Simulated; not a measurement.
For hexagonal-diamond Si (model structure), PBE (plane waves, PAW) gives:

```
Item                   Value
-------------------  -------
lattice constant a   3.851 Å
lattice parameter c  6.366 Å
```

Task: What does r²SCAN (PAW) give for the same quantities?

Result: 
- lattice constant a: 3.832 Å (decreases by 0.5 %)
- lattice parameter c: 6.342 Å (drops by 0.4 %)

Changes are worked out from the printed values.

Unless a cell is named, each level is at its own relaxed cell (PBE 20.44, r²SCAN 20.16 Å³/atom).

The program's density-functional and Hartree–Fock values are scalar-relativistic unless marked +SOC, with PAW data made under PBE.

A model structure was made by putting elements into a prototype or built by hand; it is no filed structure, need not be a known phase, and can be a saddle point held by its symmetry.
